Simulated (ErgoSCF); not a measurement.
# B2H2O (SMILES B1BO1): SVWN5/6-31G(d) (spherical functions)

What is the vertical electron affinity of B2H2O at SVWN5/6-31G* (spherical functions)? 

The results are computed with ErgoSCF 3.8.

12 further runs of the same task are left out: 5 that didn't finish, 7 set aside as unsound or not needed.

## 1. The molecule

The species is B2H2O (5 atoms), meant as a singlet with charge 0. SMILES: `B1BO1`. The shape is that of a GFN2-xTB optimisation.

Bond lengths: B1–B2 1.534 Å, B1–O3 1.374 Å, B2–O3 1.375 Å, B1–H4 1.158 Å, B2–H5 1.158 Å. Angles: B1–B2–O3 56.1°, B2–B1–O3 56.1°, B1–O3–B2 67.8°, B1–B2–H5 176.0°, O3–B2–H5 127.9°, B2–B1–H4 175.9°, O3–B1–H4 128.0°.

## 2. The energy at SVWN5/6-31G(d) (spherical functions)

File ergo.in:

```
set_nthreads(1)
scf.use_diagonalization = 1
tmpdir = "."
basis = "6-31G*"
scf.output_mulliken_pop = 1
scf.convergence_threshold = 1e-06
scf.max_number_of_iterations = 150
molecule_inline Angstrom
B     -0.692620    -0.142080    -0.355400
B      0.610460     0.475000     0.167750
O      0.198480    -0.804800     0.453860
H     -1.691510    -0.536390    -0.788140
H      1.575180     1.008270     0.521930
EOF
run "SVWN5"
```

The basis set 6-31G* is read from a file made from the Basis Set Exchange's data (not shown).

On the command line:

```console
$ ergo < ergo.in
```

Standard output, shortened:

```text
[...]
INSC SCF_general constructor, number of basis functions: 46
[...]
INSC Energy   1 =        -54.86322290110
[...]
INDE E_LUMO =         -0.09246935830
[...]
INSC Energy  26 =       -124.99682032613  ( diff     -0.000000000001563 )
[...]
RESC CONVERGED after  26 iterations.
RESC FINAL ENERGY:       -124.99682032613
[...]
INSC SCF: dipole_moment_x [atomic units] =      -0.01220848
INSC SCF: dipole_moment_y [atomic units] =       0.05035081
INSC SCF: dipole_moment_z [atomic units] =      -0.02821665
[...]
```

Run time: 14 s. Hardware: 1 thread of Intel Xeon at 2.50GHz (Skylake/Cascade Lake), shared host; peak memory 0.27 GiB.

## 3. The doublet anion

File run.inp:

```
set_nthreads(1)
scf.convergence_threshold = 1e-06
charge = -1
tmpdir = "."
scf.output_mulliken_pop = 1
basis = "6-31G*"
scf.max_number_of_iterations = 150
scf.use_diagonalization = 1
spin_polarization = 1
molecule_inline Angstrom
B     -0.692620    -0.142080    -0.355400
B      0.610460     0.475000     0.167750
O      0.198480    -0.804800     0.453860
H     -1.691510    -0.536390    -0.788140
H      1.575180     1.008270     0.521930
EOF
run "SVWN5"
```

The basis set 6-31G* is read from a file made from the Basis Set Exchange's data (not shown).

On the command line:

```console
$ ergo run.inp
```

Standard output, shortened:

```text
[...]
INSC SCF_general constructor, number of basis functions: 46
[...]
INSC Energy   1 =        -56.10338131861
[...]
INDE E_LUMO =          0.20807795577
[...]
INSC Energy  26 =       -124.95405879843  ( diff     -0.000000000596913 )
[...]
RESC CONVERGED after  26 iterations.
RESC FINAL ENERGY:       -124.95405879843
RESC FINAL <S2> =          0.75083818358
[...]
INSC SCF: dipole_moment_x [atomic units] =       0.04520081
INSC SCF: dipole_moment_y [atomic units] =      -0.18587666
INSC SCF: dipole_moment_z [atomic units] =       0.10433696
[...]
```

Run time: 16 s. Hardware: 1 thread of Intel Xeon at 2.50GHz (Skylake/Cascade Lake), shared host; peak memory 0.27 GiB.

## 4. What came out

Level: SVWN5/6-31G* (spherical functions).

| quantity | value |
| --- | --- |
| singlet B2H2O: total energy | -124.99682 Eh |
| singlet B2H2O: dipole moment | 0.15 D |
| doublet anion: total energy | -124.95406 Eh |
| doublet anion: ⟨S²⟩ | 0.751 |
| vertical electron affinity (to the doublet anion) | -1.164 eV |

**Reading.** The anion lies 1.16 eV (112 kJ/mol) above the neutral: the electron isn't bound at this level, and such a value depends on the basis. Without diffuse functions anions come out too high. Mulliken charges (singlet B2H2O) run from -0.19 on O3 to +0.06 on H4. Mulliken charges (doublet anion) run from -0.33 on O3 to -0.05 on H4; they depend strongly on the basis.
